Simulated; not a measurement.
`C=C1C=C1Cl` + H₂S → `C=C1C=C1S` + HCl at 700 K and 1 bar (substitution at a C–Cl bond).

Computed with an electronic-structure code on PBE0-D4/def2-TZVP structures; ΔE is electronic, products minus reactants. CCSD(T)/CBS adds triple-zeta CCSD(T) − MP2 to the extrapolated MP2 energy (def2 sets, frozen cores). This one scheme is used for every species. Each species was taken in one conformer, which may not be the lowest.

```json
{"species": "`C=C1C=C1Cl`", "CCSD(T)/CBS energy (Eh)": "-613.66003", "H − E (kJ/mol)": "196.7", "S (J/(mol·K))": "390.9"}
{"species": "H₂S", "CCSD(T)/CBS energy (Eh)": "-398.97279", "H − E (kJ/mol)": "64.8", "S (J/(mol·K))": "236.9"}
{"species": "`C=C1C=C1S`", "CCSD(T)/CBS energy (Eh)": "-552.26686", "H − E (kJ/mol)": "226.3", "S (J/(mol·K))": "409.8"}
{"species": "HCl", "CCSD(T)/CBS energy (Eh)": "-460.38127", "H − E (kJ/mol)": "38.4", "S (J/(mol·K))": "211.8"}
```

H − E and S are ideal-gas, rigid-rotor, harmonic terms from PBE0-D4/def2-TZVP, for one conformer and one mirror image of each species. 1 Eh = 2625.50 kJ/mol, R = 8.31446 J/(mol·K).

By hand: ΔE, ΔH, ΔS and ΔG.

ΔE = (-552.26686) + (-460.38127) − (-613.66003) − (-398.97279) = -0.01531 Eh = -40.2 kJ/mol. Δ(H − E) = 226.3 + 38.4 − 196.7 − 64.8 = 3.2, so ΔH = -37.0 kJ/mol. ΔS = 409.8 + 211.8 − 390.9 − 236.9 = -6.2 J/(mol·K). ΔG = -37.0 − 700 × (-6.2)/1000 = -32.7 kJ/mol.

By hand: the equilibrium constant, and the temperature at which ΔG would vanish if ΔH and ΔS stayed fixed.

log₁₀ K = −ΔG/(RT ln 10) = 2.4. ΔG = 0 at ΔH/ΔS = 5968 K, far beyond where these terms or the molecules hold.

The number of gas molecules stays the same, so ΔS is small and ΔH decides. A doubt of 5 kJ/mol in ΔE shifts log₁₀ K by 0.4 here. Other conformers and mirror images would add mixing entropy, several J/(mol·K) or more a flexible species. These are equilibria of isolated gas molecules and say nothing of rates. Largest T1 diagnostic: 0.013 (customary marks: 0.02 for closed shells, 0.045 for open ones).

Wall-clock times of runs on species here (2 to 9 atoms): PBE0-D4/def2-TZVP relaxation (4 runs), 0.6 to 31 s each; PBE0-D4/def2-TZVP vibrational analysis (4 runs), 1.5 s to 2.9 min each. They ran on 2 threads of Arm Neoverse V1 (where recorded). Some hosts were shared with other jobs. The program was a development build.
